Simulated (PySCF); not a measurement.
An unknown gives this computed stick spectrum. Method: TDDFT PBE0/def2-SVPD, vertical, gas phase, core orbitals frozen in the response (PySCF 2.14.0, density-fitted response routines). Geometries: PBE0-D3(BJ)/def2-SVP, one conformer each.

```json
{"state": "S1", "E (eV)": "5.95", "λ (nm)": "208.3", "f": "0.084"}
{"state": "S2", "E (eV)": "6.40", "λ (nm)": "193.8", "f": "0.0050"}
{"state": "S3", "E (eV)": "7.18", "λ (nm)": "172.7", "f": "0.0000"}
{"state": "S4", "E (eV)": "7.37", "λ (nm)": "168.3", "f": "0.036"}
{"state": "S5", "E (eV)": "7.59", "λ (nm)": "163.4", "f": "0.0083"}
{"state": "S6", "E (eV)": "7.81", "λ (nm)": "158.8", "f": "0.186"}
{"state": "S7", "E (eV)": "7.87", "λ (nm)": "157.5", "f": "0.010"}
{"state": "S8", "E (eV)": "8.01", "λ (nm)": "154.8", "f": "0.012"}
{"state": "S9", "E (eV)": "8.02", "λ (nm)": "154.6", "f": "0.0001"}
{"state": "S10", "E (eV)": "8.09", "λ (nm)": "153.3", "f": "0.0000"}
```

Triplets computed (Tamm–Dancoff): 4.20, 6.25, 6.28, 7.04 eV.

Orbital energies (eV): HOMO-3 -10.31, HOMO-2 -9.42, HOMO-1 -8.19, HOMO -6.77, LUMO 0.22, LUMO+1 0.85, LUMO+2 1.54.

Task: Which structure fits? All have the formula C4H6O.
A. `COC1C=C1`
B. `C#CCCO`
C. `O=CC1CC1`
D. `C1COCC=1`

Result: D. Its S1 lies at 5.95 eV; the nearest of the others has S1 at 5.61 eV. S1 is HOMO→LUMO (91%), HOMO-1→LUMO (8%). Löwdin shares by element: HOMO carbon 39% or more, oxygen 25% (atoms not listed hold the other 36%); LUMO carbon 74% or more, hydrogen 6% or more (atoms not listed hold the other 20%). At the same level the other candidates give, for their lowest levels:
- `O=CC1CC1`: 4.44 eV (f 0.000); 7.12 eV (f 0.108); 7.39 eV (f 0.002); 7.42 eV (f 0.023); 7.45 eV (f 0.200); T1 3.81 eV; HOMO -7.46, LUMO -0.70 eV
- `COC1C=C1`: 5.61 eV (f 0.002); 6.56 eV (f 0.014); 7.08 eV (f 0.022); 7.11 eV (f 0.054); 7.70 eV (f 0.019); T1 4.47 eV; HOMO -7.29, LUMO -0.14 eV
- `C#CCCO`: 6.59 eV (f 0.000); 6.89 eV (f 0.003); 6.93 eV (f 0.000); 7.06 eV (f 0.001); 7.38 eV (f 0.017); T1 5.29 eV; HOMO -7.77, LUMO 0.48 eV

Run times: 4 timed runs behind this (TDDFT PBE0/def2-SVPD; inputs of 11 atoms) took 17 to 64 s of wall time each, on one thread of Arm Neoverse V2 (where recorded). Some hosts were shared with other jobs.
